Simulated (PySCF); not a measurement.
trimethylamine (C3H9N), SMILES CN(C)C. Atoms are numbered in the order given.

```xyz
13

C      1.2021    -0.6940    -0.0562
N      0.0000     0.0000     0.3511
C     -1.2021    -0.6940    -0.0562
C      0.0000     1.3881    -0.0562
H      1.3185    -0.7612    -1.1646
H      1.2008    -1.7217     0.3411
H      2.0914    -0.1791     0.3411
H     -1.3185    -0.7612    -1.1646
H     -2.0914    -0.1791     0.3411
H     -1.2008    -1.7217     0.3411
H      0.0000     1.5224    -1.1646
H     -0.8906     1.9008     0.3411
H      0.8906     1.9008     0.3411
```

The structure is a stationary point at B3LYP-D3(BJ)/def2-SVP.

Computed with PBE/def2-TZVP (PySCF).

ESP charges are fitted to the potential on shells at 1.4 to 2.0 van der Waals radii. The three methyl groups are equivalent (C3v); the differences between their ESP charges are an artefact of the fit. Atomic charges (e):

```
atom  Mulliken  IAO  ESP fit  meta-Löwdin
----  --------  ---  -------  -----------
C1       -0.28  [?]    -0.57        -0.25
N2       -0.12  [?]     0.06        -0.18
C3       -0.28  [?]    -0.57        -0.25
C4       -0.28  [?]    -0.63        -0.25
H5        0.08  [?]     0.17         0.07
H6        0.12  [?]     0.19         0.12
H7        0.12  [?]     0.19         0.12
H8        0.08  [?]     0.17         0.07
H9        0.12  [?]     0.19         0.12
H10       0.12  [?]     0.19         0.12
H11       0.08  [?]     0.18         0.07
H12       0.12  [?]     0.21         0.12
H13       0.12  [?]     0.21         0.12
```

**Question.** Some entries are withheld; supply them. (The exact figures need the calculation; the answer reports its results.)

**Answer.** 
- C1, IAO: -0.32
- N2, IAO: -0.22
- C3, IAO: -0.32
- C4, IAO: -0.32
- H5, IAO: 0.10
- H6, IAO: 0.14
- H7, IAO: 0.14
- H8, IAO: 0.10
- H9, IAO: 0.14
- H10, IAO: 0.14
- H11, IAO: 0.10
- H12, IAO: 0.14
- H13, IAO: 0.14

Computed Mayer and Wiberg (Löwdin basis) orders of the bonds:
| bond | Mayer | Wiberg |
|---|---|---|
| C1–N2 | 1.01 | 1.34 |
| N2–C3 | 1.01 | 1.34 |
| N2–C4 | 1.01 | 1.34 |
| C1–H5 | 0.95 | 0.91 |
| C1–H6 | 0.97 | 0.91 |
| C1–H7 | 0.97 | 0.91 |
| C3–H8 | 0.95 | 0.91 |
| C3–H9 | 0.97 | 0.91 |
| C3–H10 | 0.97 | 0.91 |
| C4–H11 | 0.95 | 0.91 |
| C4–H12 | 0.97 | 0.91 |
| C4–H13 | 0.97 | 0.91 |
